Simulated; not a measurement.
# MgClF: an energy map over two coordinates

Aim: map the energy of ClFMg, SMILES [F][Mg][Cl] over two coordinates, and find its wells, ridges and stiffness.

Program: an electronic-structure code. Level of theory: RKS PBE0-D4/def2-TZVP. These are calculated values, not measurements.

## 1. Where the work starts

SMILES `[F][Mg][Cl]`, 3 atoms, charge 0, spin multiplicity 1.

Atoms are counted from 1 here; the program's logs count them from 0.

Bond lengths: F1–Mg2 1.767 Å, Mg2–Cl3 2.200 Å. Angles: F1–Mg2–Cl3 179.8°.

Coordinates:

```mol
ClFMg
  3D, bonds by distance, orders not assigned

  3  2  0  0  0  0  0  0  0  0999 V2000
   -1.5502    0.8023   -0.7677 F   0  0
   -0.1203    0.0424   -0.0610 Mg  0  0
    1.6595   -0.9095    0.8155 Cl  0  0
  1  2  8  0
  2  3  8  0
M  END
```

## 2. Geometry optimisation

input.yaml

```yaml
crystal:
  periodic: [false, false, false]
  atoms:
    - { symbol: F, position_ang: [-1.550177, 0.802335, -0.767706] }
    - { symbol: Mg, position_ang: [-0.120268, 0.042393, -0.061004] }
    - { symbol: Cl, position_ang: [1.659545, -0.909528, 0.81551] }
basis:
  gaussian: { orbitals: def2-TZVP }
hamiltonian:
  xc: pbe0
  dispersion: d4
output:
  forces: true
relax:
  f_tol: 0.003
  max_steps: 120
```

Started as:

```console
$ dft run input.yaml --threads 1 --pin off --max-ram 2560MiB --backend cpu --events-out ev --progress --plain --runs-dir out
```

What it wrote:

```text
Warning: RAYON_NUM_THREADS=1 ignored (pool sized by the plan → 1); use --threads N
The last accepted step is kept in <dir> (removed where the run ends without a failure and the disk answers)
Engine: dft, aarch64-unknown-linux-gnu
Functional definition: PBE0
  parameter a = 0.25
  parameter kappa = 0.804
  parameter beta = 0.06672455060314922
  exchange = (1 - a)*pbe_x(kappa = kappa, mu = beta*pi^2/3) + a*exact_x
  correlation = pbe_c(beta = beta)
712 factors; their error is unknown
mean field evaluation 1: about -20676.0789 eV, gradient 4.7e1 eV
mean field evaluation 2: about -20664.5814 eV, gradient 9.9e1 eV
mean field evaluation 4: about -20679.7147 eV, gradient 3.6e0 eV
mean field evaluation 8: about -20679.7369 eV, gradient 1.8e-2 eV
mean field evaluation 16: about -20679.8072 eV, gradient 7.9e-5 eV
mean field -20679.80721305 eV, -759.9688978028 hartree, gradient 7.9e-5 eV, S^2 0.000000; 0 other end points of the search recorded, 0 dependent functions left out
the calculation of the forces begins
reference -20679.80724365 eV, -759.9688989273 hartree; 19, 19 occupied and 81, 81 virtual orbitals, 712 factors
relax step   1: F+E_penalty+E_count = -20679.83895053 eV  Δ(F+E_penalty+E_count) = +0.000e0 eV  max|allowed force component| = 3.814e-1 eV/Å  Δτ_max = 0.0000 Å  (25 SCF iters, accepted)
these checks for a lower state are left out or cut short: starts, cluster_reference, orbital_swaps, neighbouring_geometries, increment
712 factors; their error is unknown
mean field -20679.81656630 eV, -759.9692415283 hartree, gradient 1.1e-5 eV, S^2 0.000000; 0 other end points of the search recorded, 0 dependent functions left out
the calculation of the forces begins
reference -20679.81659697 eV, -759.9692426557 hartree; 19, 19 occupied and 81, 81 virtual orbitals, 712 factors
relax step   2: F+E_penalty+E_count = -20679.84849622 eV  Δ(F+E_penalty+E_count) = -9.546e-3 eV  max|allowed force component| = 2.207e-1 eV/Å  Δτ_max = 0.0184 Å  (28 SCF iters, accepted)
these checks for a lower state are left out or cut short: starts, cluster_reference, orbital_swaps, neighbouring_geometries, increment
712 factors; their error is unknown
mean field evaluation 32: about -20679.8187 eV, gradient 1.1e-5 eV
mean field -20679.81871023 eV, -759.9693203163 hartree, gradient 1.1e-5 eV, S^2 0.000000; 0 other end points of the search recorded, 0 dependent functions left out
the calculation of the forces begins
reference -20679.81874098 eV, -759.9693214464 hartree; 19, 19 occupied and 81, 81 virtual orbitals, 712 factors
relax step   3: F+E_penalty+E_count = -20679.85077919 eV  Δ(F+E_penalty+E_count) = -2.283e-3 eV  max|allowed force component| = 1.831e-2 eV/Å  Δτ_max = 0.0115 Å  (28 SCF iters, accepted)
these checks for a lower state are left out or cut short: starts, cluster_reference, orbital_swaps, neighbouring_geometries, increment
712 factors; their error is unknown
mean field -20679.81872226 eV, -759.9693207584 hartree, gradient 2.3e-5 eV, S^2 0.000000; 0 other end points of the search recorded, 0 dependent functions left out
the calculation of the forces begins
reference -20679.81875301 eV, -759.9693218885 hartree; 19, 19 occupied and 81, 81 virtual orbitals, 712 factors
relax step   4: F+E_penalty+E_count = -20679.85078813 eV  Δ(F+E_penalty+E_count) = -8.936e-6 eV  max|allowed force component| = 2.581e-4 eV/Å  Δτ_max = 0.0005 Å  (19 SCF iters, accepted)
712 factors; their error is unknown
mean field -20679.81872226 eV, -759.9693207584 hartree, gradient 2.3e-5 eV, S^2 0.000000; 1 other end points of the search recorded, 0 dependent functions left out
the calculation of the forces begins
reference -20679.81875301 eV, -759.9693218885 hartree; 19, 19 occupied and 81, 81 virtual orbitals, 712 factors
Total energy: -20679.85081888 eV, -759.9705002873 hartree
Atom 0 at    -1.529429     0.792178    -0.757000 Å, force     0.000096     0.000110     0.000130 eV/Å
Atom 1 at    -0.118112     0.039642    -0.060771 Å, force    -0.000219    -0.000173    -0.000258 eV/Å
Atom 2 at     1.636641    -0.896620     0.804571 Å, force     0.000123     0.000063     0.000128 eV/Å
Dipole moment:     0.016386    -0.008414     0.008251 e Å
```

Run time: 9.4 s. Hardware: 1 thread of Arm Neoverse V1, shared host; peak memory 0.16 GiB.

Energy and force along the way:

| step | energy from step 1 (eV) | largest force component (eV/Å) |
| --- | --- | --- |
| 1 | 0.0000 | 0.3814 |
| 2 | -0.0095 | 0.2207 |
| 3 | -0.0118 | 0.0183 |
| 4 | -0.0118 | 0.0003 |

Bonds that changed most:

| bond | before (Å) | after (Å) | change (Å) |
| --- | --- | --- | --- |
| Mg2–Cl3 | 2.200 | 2.169 | -0.031 |
| F1–Mg2 | 1.767 | 1.744 | -0.022 |

## 3. The grid

- angle F1–Mg2–Cl3 (carried through 180): 15 values from 140.0 to 220.0 °
- change of the bonds Mg2–F1, Mg2–Cl3, all alike: 15 values from −0.215 to 0.333 Å

Nothing else is relaxed (all other coordinates rigid). Energies count from the relaxed molecule at the same level. Points are written as (first, second).

Below, 3 of the grid's runs; all are launched alike.

## 4. Point (185.7°, 0.215 Å)

input.yaml

```yaml
crystal:
  periodic: [false, false, false]
  atoms:
    - { symbol: F, position_ang: [-1.666988, 0.865527, -0.931441] }
    - { symbol: Mg, position_ang: [-0.118112, 0.039642, -0.060771] }
    - { symbol: Cl, position_ang: [1.850036, -1.010465, 0.780136] }
basis:
  gaussian: { orbitals: def2-TZVP }
hamiltonian:
  xc: pbe0
  dispersion: d4
output:
  forces: true
```

Started as:

```console
$ dft run input.yaml --threads 1 --pin off --max-ram 2560MiB --backend cpu --events-out ev --progress --plain --runs-dir out
```

What it wrote:

```text
Warning: RAYON_NUM_THREADS=1 ignored (pool sized by the plan → 1); use --threads N
[... 7 set-up lines as earlier in the session ...]
712 factors; their error is unknown
mean field evaluation 1: about -20675.0846 eV, gradient 4.7e1 eV
mean field evaluation 2: about -20653.8195 eV, gradient 1.2e2 eV
mean field evaluation 4: about -20679.0738 eV, gradient 6.0e0 eV
mean field evaluation 8: about -20679.2138 eV, gradient 1.0e-1 eV
mean field -20679.21383347 eV, -759.9470915056 hartree, gradient 7.3e-5 eV, S^2 0.000000; 0 other end points of the search recorded, 0 dependent functions left out
the calculation of the forces begins
reference -20679.21386282 eV, -759.9470925839 hartree; 19, 19 occupied and 81, 81 virtual orbitals, 712 factors
Total energy: -20679.24398883 eV, -759.9481996945 hartree
Atom 0 at    -1.666988     0.865527    -0.931441 Å, force     2.221527    -1.184424     1.300616 eV/Å
Atom 1 at    -0.118112     0.039642    -0.060771 Å, force    -0.613340     0.326273    -0.654292 eV/Å
Atom 2 at     1.850036    -1.010465     0.780136 Å, force    -1.608188     0.858151    -0.646324 eV/Å
Dipole moment:    -0.016147     0.008968     0.135255 e Å
```

Run time: 1.8 s. Hardware: 1 thread of Arm Neoverse V1, shared host; peak memory 0.15 GiB.

On the map this point reads 59 kJ/mol.

## 5. Grid point (180.0°, 0.020 Å)

input.yaml

```yaml
crystal:
  periodic: [false, false, false]
  atoms:
    - { symbol: F, position_ang: [-1.545515, 0.800755, -0.765231] }
    - { symbol: Mg, position_ang: [-0.118112, 0.039642, -0.060771] }
    - { symbol: Cl, position_ang: [1.652939, -0.905316, 0.812243] }
basis:
  gaussian: { orbitals: def2-TZVP }
hamiltonian:
  xc: pbe0
  dispersion: d4
output:
  forces: true
```

Started as:

```console
$ dft run input.yaml --threads 1 --pin off --max-ram 2560MiB --backend cpu --events-out ev --progress --plain --runs-dir out
```

What it wrote:

```text
Warning: RAYON_NUM_THREADS=1 ignored (pool sized by the plan → 1); use --threads N
[... 7 set-up lines as earlier in the session ...]
712 factors; their error is unknown
mean field evaluation 1: about -20676.0948 eV, gradient 4.7e1 eV
mean field evaluation 2: about -20664.7107 eV, gradient 9.9e1 eV
mean field evaluation 4: about -20679.7197 eV, gradient 3.5e0 eV
mean field evaluation 8: about -20679.7417 eV, gradient 1.8e-2 eV
mean field evaluation 16: about -20679.8120 eV, gradient 7.8e-5 eV
mean field -20679.81203811 eV, -759.9690751206 hartree, gradient 7.8e-5 eV, S^2 0.000000; 0 other end points of the search recorded, 0 dependent functions left out
the calculation of the forces begins
reference -20679.81206874 eV, -759.9690762461 hartree; 19, 19 occupied and 81, 81 virtual orbitals, 712 factors
Total energy: -20679.84388694 eV, -759.9702455436 hartree
Atom 0 at    -1.545515     0.800755    -0.765231 Å, force     0.339184    -0.180700     0.167668 eV/Å
Atom 1 at    -0.118112     0.039642    -0.060771 Å, force    -0.126206     0.066937    -0.062902 eV/Å
Atom 2 at     1.652939    -0.905316     0.812243 Å, force    -0.212978     0.113763    -0.104765 eV/Å
Dipole moment:     0.017633    -0.009075     0.009265 e Å
```

Run time: 1.9 s. Hardware: 1 thread of Arm Neoverse V1, shared host; peak memory 0.15 GiB.

That is 0.7 kJ/mol from the zero.

## 6. The run at (168.6°, −0.176 Å)

input.yaml

```yaml
crystal:
  periodic: [false, false, false]
  atoms:
    - { symbol: F, position_ang: [-1.435555, 0.742123, -0.541062] }
    - { symbol: Mg, position_ang: [-0.118112, 0.039642, -0.060771] }
    - { symbol: Cl, position_ang: [1.416728, -0.77931, 0.911665] }
basis:
  gaussian: { orbitals: def2-TZVP }
hamiltonian:
  xc: pbe0
  dispersion: d4
output:
  forces: true
```

Started as:

```console
$ dft run input.yaml --threads 1 --pin off --max-ram 2560MiB --backend cpu --events-out ev --progress --plain --runs-dir out
```

What it wrote:

```text
Warning: RAYON_NUM_THREADS=1 ignored (pool sized by the plan → 1); use --threads N
[... 7 set-up lines as earlier in the session ...]
712 factors; their error is unknown
mean field evaluation 1: about -20675.4224 eV, gradient 4.8e1 eV
mean field evaluation 2: about -20668.0048 eV, gradient 8.7e1 eV
mean field evaluation 4: about -20678.9754 eV, gradient 2.5e0 eV
mean field evaluation 8: about -20678.9868 eV, gradient 1.4e-2 eV
mean field evaluation 16: about -20679.0556 eV, gradient 5.4e-5 eV
mean field -20679.05563653 eV, -759.9412778752 hartree, gradient 5.4e-5 eV, S^2 0.000000; 0 other end points of the search recorded, 0 dependent functions left out
the calculation of the forces begins
reference -20679.05566801 eV, -759.9412790320 hartree; 19, 19 occupied and 81, 81 virtual orbitals, 712 factors
Total energy: -20679.09030221 eV, -759.9425518153 hartree
Atom 0 at    -1.435555     0.742123    -0.541062 Å, force    -5.191694     2.768471    -2.026738 eV/Å
Atom 1 at    -0.118112     0.039642    -0.060771 Å, force     2.471023    -1.316943     0.418042 eV/Å
Atom 2 at     1.416728    -0.779310     0.911665 Å, force     2.720672    -1.451528     1.608696 eV/Å
Dipole moment:     0.076049    -0.040256    -0.193026 e Å
```

Run time: 2 s. Hardware: 1 thread of Arm Neoverse V1, shared host; peak memory 0.15 GiB.

On the map this point reads 73 kJ/mol.

## 7. All points together

198 points were computed, 27 more follow by symmetry. Energies in kJ/mol, from the relaxed molecule at the same level:

| change of the bonds Mg2–F1, Mg2–Cl3, all alike (Å) ↓, angle F1–Mg2–Cl3 (carried through 180) (°) → | 140.0 | 145.7 | 151.4 | 157.1 | 162.9 | 168.6 | 174.3 | 180.0 | 185.7 | 191.4 | 197.1 | 202.9 | 208.6 | 214.3 | 220.0 |
| --- | --- | --- | --- | --- | --- | --- | --- | --- | --- | --- | --- | --- | --- | --- | --- |
| 0.333 | 139 | 134 | 129 | 126 | 123 | 121 | 119 | 119 | 119 | 121 | 123 | 126 | 129 | 134 | 139 |
| 0.294 | 118 | 113 | 108 | 104 | 101 | 99 | 98 | 98 | 98 | 99 | 101 | 104 | 108 | 113 | 119 |
| 0.254 | 98 | 92 | 88 | 84 | 81 | 79 | 77 | 77 | 77 | 79 | 81 | 84 | 88 | 93 | 98 |
| 0.215 | 80 | 74 | 69 | 65 | 62 | 60 | 59 | 58 | 59 | 60 | 62 | 65 | 69 | 74 | 80 |
| 0.176 | 63 | 57 | 52 | 48 | 45 | 43 | 42 | 41 | 42 | 43 | 45 | 48 | 52 | 57 | 63 |
| 0.137 | 49 | 43 | 38 | 34 | 30 | 28 | 27 | 26 | 27 | 28 | 30 | 34 | 38 | 43 | 49 |
| 0.098 | 37 | 31 | 26 | 22 | 18 | 16 | 15 | 14 | 15 | 16 | 18 | 22 | 26 | 31 | 37 |
| 0.059 | 29 | 23 | 17 | 13 | 10 | 7 | 6 | 5 | 6 | 7 | 10 | 13 | 17 | 23 | 29 |
| 0.020 | 24 | 18 | 13 | 8 | 5 | 3 | 1 | 1 | 1 | 3 | 5 | 8 | 13 | 18 | 25 |
| −0.020 | 25 | 18 | 13 | 9 | 5 | 3 | 1 | 1 | 1 | 3 | 5 | 9 | 13 | 18 | 25 |
| −0.059 | 31 | 24 | 19 | 14 | 11 | 9 | 7 | 7 | 7 | 9 | 11 | 15 | 19 | 24 | 31 |
| −0.098 | 44 | 37 | 32 | 27 | 24 | 21 | 20 | 19 | 20 | 21 | 24 | 27 | 32 | 37 | 44 |
| −0.137 | 65 | 58 | 53 | 48 | 45 | 42 | 41 | 40 | 41 | 42 | 45 | 48 | 53 | 59 | 65 |
| −0.176 | 96 | 89 | 84 | 79 | 76 | 73 | 72 | 71 | 72 | 73 | 76 | 79 | 84 | 89 | 96 |
| −0.215 | 139 | 132 | 126 | 122 | 118 | 116 | 115 | 114 | 115 | 116 | 119 | 122 | 127 | 132 | 139 |

On the same grid, dipole moment (D):

```
change of the bonds Mg2–F1, Mg2–Cl3, all alike (Å) ↓, angle F1–Mg2–Cl3 (carried through 180) (°) →  140.0  145.7  151.4  157.1  162.9  168.6  174.3  180.0  185.7  191.4  197.1  202.9  208.6  214.3  220.0
                                                                                             0.333   4.56   3.93   3.30   2.65   1.99   1.34   0.70   0.22   0.70   1.35   2.00   2.66   3.30   3.94   4.56
                                                                                             0.294   4.48   3.86   3.24   2.61   1.96   1.31   0.69   0.21   0.69   1.32   1.96   2.61   3.25   3.87   4.49
                                                                                             0.254   4.40   3.79   3.18   2.56   1.92   1.29   0.67   0.19   0.67   1.29   1.92   2.56   3.19   3.80   4.40
                                                                                             0.215   4.32   3.72   3.12   2.51   1.88   1.26   0.66   0.18   0.66   1.26   1.89   2.52   3.13   3.73   4.32
                                                                                             0.176   4.24   3.65   3.06   2.46   1.85   1.24   0.63   0.17   0.63   1.24   1.85   2.47   3.07   3.66   4.24
                                                                                             0.137   4.16   3.58   3.00   2.41   1.81   1.21   0.62   0.15   0.62   1.21   1.82   2.42   3.01   3.59   4.16
                                                                                             0.098   4.07   3.51   2.94   2.37   1.77   1.19   0.60   0.14   0.60   1.19   1.78   2.37   2.95   3.52   4.08
                                                                                             0.059   3.99   3.44   2.88   2.32   1.74   1.16   0.60   0.12   0.60   1.17   1.74   2.32   2.89   3.45   4.00
                                                                                             0.020   3.91   3.37   2.82   2.27   1.70   1.14   0.58   0.11   0.58   1.14   1.71   2.27   2.83   3.38   3.91
                                                                                            −0.020   3.83   3.30   2.76   2.22   1.66   1.11   0.56   0.09   0.56   1.11   1.67   2.23   2.77   3.30   3.83
                                                                                            −0.059   3.74   3.23   2.70   2.17   1.63   1.09   0.55   0.07   0.55   1.09   1.63   2.18   2.71   3.23   3.75
                                                                                            −0.098   3.66   3.16   2.64   2.12   1.60   1.06   0.54   0.06   0.54   1.06   1.60   2.13   2.65   3.16   3.67
                                                                                            −0.137   3.58   3.09   2.59   2.08   1.56   1.04   0.52   0.04   0.52   1.04   1.56   2.08   2.59   3.09   3.59
                                                                                            −0.176   3.50   3.02   2.53   2.03   1.52   1.02   0.51   0.02   0.51   1.02   1.53   2.04   2.53   3.02   3.51
                                                                                            −0.215   3.42   2.95   2.47   1.99   1.49   1.00   0.50   0.00   0.50   1.00   1.49   1.99   2.48   2.96   3.43
```

## 8. Outcome

| quantity | value |
| --- | --- |
| lowest point | (180.0°, 0.020 Å), 0.7 kJ/mol |
| highest computed point | (220.0°, 0.333 Å), 139 kJ/mol above the lowest |
| dipole moment (D) | 0.00 at (180.0°, −0.215 Å) to 4.56 at (220.0°, 0.333 Å); 0.11 at the lowest point |
| time for the whole task | 6.4 min on 1 thread, shared host |

What this shows: The lowest computed point is at (180.0°, 0.020 Å), 0.7 kJ/mol from the relaxed molecule at the same level. The grid is coarse, so the true minimum lies between grid points and may sit elsewhere than the lowest one. It is the only kind of minimum in the scanned range. The highest computed point, (220.0°, 0.333 Å), lies 139 kJ/mol above the lowest. Round the minimum the two coordinates are nearly uncoupled.
